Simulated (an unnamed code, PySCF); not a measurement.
The group X on allenyl-X is varied. Isolated molecules, 0 K electronic values unless said otherwise. One relaxed conformer stands for each flexible species; it need not be the lowest. Strings in code marks are SMILES.

Quantity: vertical ionisation energy (energy after one electron is removed minus that of the parent at the parent's geometry), in eV. The restricted reference of `C=C=CF` is unstable towards unrestricted orbitals.

Level 1: frozen-core CCSD(T)/def2-TZVPP // PBE0-D3(BJ)/def2-TZVP (unnamed code)
Level 2: PBE-D3(BJ)/def2-TZVP // PBE0-D3(BJ)/def2-TZVP (PySCF)
Level 3: SVWN5/6-31G* // PBE0-D3(BJ)/def2-TZVP (PySCF)
Level 4: minus the HOMO energy of HF/6-31G* // PBE0-D3(BJ)/def2-TZVP (PySCF)

```tsv
species	level 2	level 3	level 4
`C=C=CCl`	9.37	9.43	9.93
`C=C=C`	10.03	10.04	10.14
`C=C=CC`	9.30	9.29	9.64
`C=C=CF`	9.74	9.69	10.12
`C=C=CBr`	9.17	9.24	9.75
```

Task: What does level 1 give for each, and how far do the other levels lie from it on average?

Result: 
- `C=C=CCl`: 9.72
- `C=C=C`: 10.24
- `C=C=CC`: 9.61
- `C=C=CF`: 10.05
- `C=C=CBr`: 9.55
Mean absolute difference from level 1, which has limits of its own, over these rows (drawn at random from the members that have all these levels): level 2 0.313 eV, level 3 0.297 eV, level 4 0.121 eV.
